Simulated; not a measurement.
Geometry (Å), basis def2-SVP:
```xyz
4

N      0.00000     0.00000     0.00000
H     -0.01073     1.02502    -0.03039
H      0.89333    -0.50366     0.00007
H     -0.88260    -0.52136     0.03032
```

Output of a run of the program:

```
Functional definition: PBE0
integrals: 0.00 GiB planned
302 factors; integrals over basis functions are off by at most 1.2e-3 eV
mean field: 0.07 GiB planned
mean field evaluation 1: about -1520.2516 eV, gradient 3.8e1 eV
mean field evaluation 2: about -1520.8784 eV, gradient 3.5e1 eV
mean field evaluation 4: about -1526.0198 eV, gradient 1.3e-1 eV
mean field evaluation 8: about -1526.0177 eV, gradient 2.0e-4 eV
mean field -1526.01771234 eV, -56.0801165566 hartree, gradient 2.2e-5 eV, S^2 0.754069; 0 other end points of the search recorded, 0 dependent functions left out
reference -1526.01772348 eV, -56.0801169661 hartree; 5, 4 occupied and 24, 25 virtual orbitals, 302 factors
Total energy: -1526.01772348 eV, -56.0801169661 hartree
```

Question: Write an input that produces this run.

Answer: Several could match; the one computed here: 
Input:
```yaml
crystal:
  periodic: [false, false, false]
  atoms:
    - {symbol: N, position_ang: [-0.00000000, 0.00000000, 0.00000000]}
    - {symbol: H, position_ang: [-0.01073378, 1.02502493, -0.03038898]}
    - {symbol: H, position_ang: [0.89333025, -0.50366246, 0.00006664]}
    - {symbol: H, position_ang: [-0.88259648, -0.52136248, 0.03032234]}
basis:
  gaussian:
    orbitals: def2-SVP
hamiltonian:
  xc: {name: PBE0}
total_charge: 1
magnetization: {spin_polarized: true, initial_magnetization: 1}
```
